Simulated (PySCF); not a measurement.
# [SiH3]− (SMILES [SiH3-]) at NEVPT2(8,7)/6-31G

What is the vertical singlet–triplet gap of [SiH3]− at NEVPT2(8,7)/6-31G? The job is set up through a Python script.

The calculation is run with PySCF 2.14.0.

6 further runs of the same task are left out: 6 set aside as unsound or not needed.

## 1. The structure to begin with

[SiH3]−: 4 atoms, total charge -1, spin state singlet. SMILES: `[SiH3-]`. Geometry: relaxed at PBE0-D4/def2-TZVPD.

Bond lengths: Si1–H2 1.546 Å, Si1–H3 1.546 Å, Si1–H4 1.546 Å. Angles: H2–Si1–H3 94.1°, H2–Si1–H4 94.1°, H3–Si1–H4 94.1°.

## 2. A single-point energy at NEVPT2(8,7)/6-31G

Contents of input.xyz:

```xyz
4

Si     0.539700    -0.050700    -0.300900
H      0.426600     0.622300     1.085900
H     -0.298500    -1.283700     0.106800
H     -0.667800     0.712200    -0.891800
```

Contents of input.py:

```python
import numpy
from pyscf import gto, scf, mp, mcscf, mrpt

molecule = gto.M(
    atom='input.xyz',
    basis='6-31g',
    max_memory=1860,
    spin=0,
    verbose=4,
    charge=-1,
)

calc0 = molecule.RHF()
calc0.conv_tol = 1e-10
calc0.kernel()
if not calc0.converged:
    calc0 = calc0.newton().run(calc0.mo_coeff, calc0.mo_occ)

pt = mp.MP2(scf.addons.convert_to_uhf(calc0)).run()
noons, natorbs = mcscf.addons.make_natural_orbitals(pt)
print('natural occupations', numpy.round(noons[:40], 4))
cas = mcscf.CASSCF(calc0, 7, 8)
cas.fix_spin_(ss=0.0)
cas.natorb = True
cas.kernel(natorbs)
e_pt2 = mrpt.NEVPT(cas).kernel()
e_final = cas.e_tot + e_pt2
print(f'total energy: {e_final:.8f} hartree')
```

Command:

```bash
$ OMP_NUM_THREADS=1 python input.py
```

What it wrote:

```text
PySCF version 2.14.0

[INPUT] num. atoms = 4
[INPUT] num. electrons = 18
[INPUT] charge = -1
[INPUT] spin (= nelec alpha-beta = 2S) = 0
[INPUT] symmetry False subgroup None
[INPUT] Mole.unit = angstrom
[INPUT] Symbol           X                Y                Z      unit          X                Y                Z       unit  Magmom
[INPUT]  1 Si     0.539700000000  -0.050700000000  -0.300900000000 AA    1.019885189428  -0.095809114515  -0.568618590882 Bohr   0.0
[INPUT]  2 H      0.426600000000   0.622300000000   1.085900000000 AA    0.806157164739   1.175976567317   2.052053598665 Bohr   0.0
[INPUT]  3 H     -0.298500000000  -1.283700000000   0.106800000000 AA   -0.564083248183  -2.425841426104   0.201822750104 Bohr   0.0
[INPUT]  4 H     -0.667800000000   0.712200000000  -0.891800000000 AA   -1.261959105985   1.345862945915  -1.685257757887 Bohr   0.0

nuclear repulsion = 15.0809836888403
number of shells = 13
number of NR pGTOs = 58
number of NR cGTOs = 19
basis = 6-31g
ecp = {}

******** <class 'pyscf.scf.hf.RHF'> ********
method = RHF
initial guess = minao
damping factor = 0
level_shift factor = 0
DIIS = <class 'pyscf.scf.diis.CDIIS'>
diis_start_cycle = 1
diis_space = 8
diis_damp = 0
SCF conv_tol = 1e-10
SCF conv_tol_grad = None
SCF max_cycles = 50
direct_scf = True
direct_scf_tol = 1e-13
Set gradient conv threshold to 1e-05
Initial guess from minao.
init E= -290.173991310915
  HOMO = -0.178294104473069  LUMO = 0.125560026967633  gap/eV = 8.26829
cycle= 1 E= -290.561032210142  delta_E= -0.387  |g|= 0.14  |ddm|= 1.44
[... 16 lines left out ...]
converged SCF energy = -290.573545676436
[... 34 lines left out ...]
sorting_mo_energy = False
[... 22 lines left out ...]
1-step CASSCF converged in   4 macro ( 33 JK   9 micro) steps
[... 3 lines left out ...]
Natural orbital (expansion on meta-Lowdin AOs) in CAS space
[... 25 lines left out ...]
CASSCF energy = -290.622159019641
[... 2 lines left out ...]
******** <class 'pyscf.mrpt.nevpt2.NEVPT'> ********
NEVPT2 (4e+4e, 7o), ncore = 5, nvir = 7
root = 0
Natural occ [1.99373084 1.98055514 1.97008249 1.97007891 0.03054623 0.03054184
 0.02446457]
Natural orbital (expansion on meta-Lowdin AOs) in CAS space
               #1        #2        #3        #4        #5
0 Si 1s         -0.00059   0.00012  -0.00000  -0.00000   0.00000
0 Si 2s          0.02188   0.00181  -0.00000  -0.00000   0.00000
0 Si 3s          0.84609  -0.09094   0.00001   0.00000   0.00009
[... 15 lines of this table left out ...]
3 H 2s          -0.01389   0.00971   0.00621   0.02662   0.06936
               #6        #7
0 Si 1s          0.00000  -0.00031
0 Si 2s          0.00000  -0.00143
0 Si 3s          0.00010  -0.51680
[... 15 lines of this table left out ...]
3 H 2s           0.01383  -0.05042
<CAS-nat-orb|mo-hf>  6      6        0.78206553
<CAS-nat-orb|mo-hf>  6      9        0.62299473
<CAS-nat-orb|mo-hf>  7      6       -0.62304060
<CAS-nat-orb|mo-hf>  7      9        0.78211984
<CAS-nat-orb|mo-hf>  8      7       -0.99815882
<CAS-nat-orb|mo-hf>  9      8        0.99815878
<CAS-nat-orb|mo-hf>  10     10      -0.80128739
<CAS-nat-orb|mo-hf>  10     17       0.42035489
<CAS-nat-orb|mo-hf>  11     11      -0.80125720
<CAS-nat-orb|mo-hf>  11     18      -0.42038816
<CAS-nat-orb|mo-hf>  12     12      -0.60812916
<CAS-nat-orb|mo-hf>  12     16      -0.50077812
<CAS-nat-orb|mo-hf>  12     19       0.48885509
Sr    (-1)',   E = -0.00985710703295
Si    (+1)',   E = -0.00009660416465
Sijrs (0)  ,   E = -0.00101374674889
Sijr  (+1) ,   E = -0.00138578630586
Srsi  (-1) ,   E = -0.00023602347981
Srs   (-2) ,   E = -0.01248276212251
Sij   (+2) ,   E = -0.00046154233441
Sir   (0)' ,   E = -0.00036991892001
Nevpt2 Energy = -0.025903491109105
total energy: -290.64806251 hartree
```

Run time: 1.2 s. Hardware: 1 thread of Arm Neoverse V2, shared host; peak memory 0.12 GiB.

## 3. The triplet at the same level

Contents of run.py:

```python
import numpy
from pyscf import gto, scf, mp, mcscf, mrpt

mol = gto.M(
    atom='Si 0.539700 -0.050700 -0.300900; H 0.426600 0.622300 1.085900; H -0.298500 -1.283700 0.106800; H -0.667800 0.712200 -0.891800',
    spin=2,
    basis='6-31g',
    verbose=3,
    charge=-1,
    max_memory=1860,
)

calc0 = mol.ROHF()
calc0.conv_tol = 1e-10
calc0.kernel()
if not calc0.converged:
    calc0 = calc0.newton().run(calc0.mo_coeff, calc0.mo_occ)

pt = mp.MP2(scf.addons.convert_to_uhf(calc0)).run()
noons, natorbs = mcscf.addons.make_natural_orbitals(pt)
print('natural occupations', numpy.round(noons[:40], 4))
cas = mcscf.CASSCF(calc0, 7, 8)
cas.fix_spin_(ss=2.0)
cas.natorb = True
cas.kernel(natorbs)
e_pt2 = mrpt.NEVPT(cas).kernel()
e_final = cas.e_tot + e_pt2
print('E(%s) = %.9f' % ('NEVPT2', e_final))
```

Command:

```bash
$ OMP_NUM_THREADS=1 python run.py
```

What it wrote:

```text
converged SCF energy = -290.418192993865
E(UMP2) = -290.471385267734  E_corr = -0.0531922738693355
E(SCS-UMP2) = -290.476856819124  E_corr = -0.0586638252588333
natural occupations [2.0000e+00 1.9999e+00 1.9998e+00 1.9998e+00 1.9998e+00 1.9884e+00
 1.9844e+00 1.9817e+00 9.9880e-01 9.9840e-01 1.4000e-02 1.2700e-02
 7.1000e-03 4.0000e-03 3.4000e-03 3.3000e-03 3.1000e-03 8.0000e-04
 6.0000e-04]
CASSCF energy = -290.453751083242
CASCI E = -290.453751083242  E(CI) = -10.1126931776960  S^2 = 2.0000000
Sr    (-1)',   E = -0.01290785144116
Si    (+1)',   E = -0.00009122988769
Sijrs (0)  ,   E = -0.00121989325961
Sijr  (+1) ,   E = -0.00133522475120
Srsi  (-1) ,   E = -0.00025329615034
Srs   (-2) ,   E = -0.01264134215047
Sij   (+2) ,   E = -0.00032945156589
Sir   (0)' ,   E = -0.00033368579998
Nevpt2 Energy = -0.029111975006354
E(NEVPT2) = -290.482863058
```

It took 1.2 s on 1 thread of Arm Neoverse V2, shared host; peak memory 0.12 GiB.

## 4. Summary of results

At NEVPT2(8,7)/6-31G:

| quantity | value |
| --- | --- |
| singlet: total energy | -290.64806 Eh |
| singlet: HOMO energy (Hartree–Fock orbitals) | -1.58 eV |
| singlet: LUMO energy (Hartree–Fock orbitals) | 10.05 eV |
| singlet: HOMO–LUMO gap (to an unbound level, set by the basis) | 11.63 eV |
| triplet: total energy | -290.48286 Eh |
| vertical energy of the triplet above the singlet | 4.495 eV |

What this shows: At this shape the triplet lies 4.50 eV (104 kcal/mol) above the singlet. For an anion a state so high probably lies above electron detachment. The HOMO (triplet) lies at positive energy, 7.20 eV: the electron is unbound at this level or held by a compact basis; values depend on the basis.
